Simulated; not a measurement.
Input for the program: R-B3LYP/def2-TZVPPD on CH2O2 (SMILES O=CO) with ghost functions, monomers drawn apart or pushed together. Files ending in .json are basis or fitting sets from the Basis Set Exchange.

Input:
```yaml
crystal:
  periodic: [false, false, false]
  atoms:
    - {symbol: O, position_ang: [0.31349729, -1.23722592, 4.21525295]}
    - {symbol: C, position_ang: [-0.18091728, -0.26194678, 4.70992704]}
    - {symbol: O, position_ang: [-0.63426849, 0.80528462, 4.04367452]}
    - {symbol: H, position_ang: [-0.32671218, -0.11825805, 5.78895393]}
    - {symbol: H, position_ang: [-0.49517266, 0.65702633, 3.08527967]}
basis:
  gaussian:
    orbitals: def2-TZVPPD.json
    ghost_atoms:
      - {symbol: C, position_ang: [-0.58150730, -0.24367681, -0.01598849]}
      - {symbol: C, position_ang: [0.61768397, 0.32000242, 0.07119156]}
      - {symbol: H, position_ang: [-0.80659325, -1.16662531, 0.50484006]}
      - {symbol: H, position_ang: [-1.37330316, 0.19039615, -0.61470625]}
      - {symbol: H, position_ang: [0.85552135, 1.23807526, -0.45262081]}
      - {symbol: H, position_ang: [1.40550771, -0.12684313, 0.66566728]}
hamiltonian:
  xc: {name: B3LYP}
scf: {lower_state_search: off}
```

Program output:

```
WARN dft: RAYON_NUM_THREADS=2 ignored (pool sized by the plan → 2); use --threads N
Functional definition: B3LYP
these checks for a lower state are left out or cut short: stability, starts, cluster_reference, orbital_swaps, neighbouring_geometries, increment
integrals: 0.18 GiB planned
1180 factors; their error is unknown
mean field: 1.72 GiB planned
mean field evaluation 1: about -5160.7730 eV, gradient 5.8e1 eV
mean field evaluation 2: about -5150.3943 eV, gradient 9.6e1 eV
mean field evaluation 4: about -5166.0594 eV, gradient 6.5e0 eV
mean field evaluation 8: about -5166.1269 eV, gradient 3.0e-1 eV
mean field evaluation 16: about -5166.1332 eV, gradient 1.8e-5 eV
mean field -5166.13324826 eV, -189.8518951426 hartree, gradient 5.3e-6 eV, S^2 0.000000; 0 other end points of the search recorded, 0 dependent functions left out
reference -5166.13348533 eV, -189.8519038546 hartree; 12, 12 occupied and 281, 281 virtual orbitals, 1180 factors
Total energy: -5166.13348533 eV, -189.8519038546 hartree
Checks for a lower state left out: stability, starts, cluster_reference, orbital_swaps, neighbouring_geometries, increment
```

The run converged.

Cost: about 4 core-seconds (a rough figure).
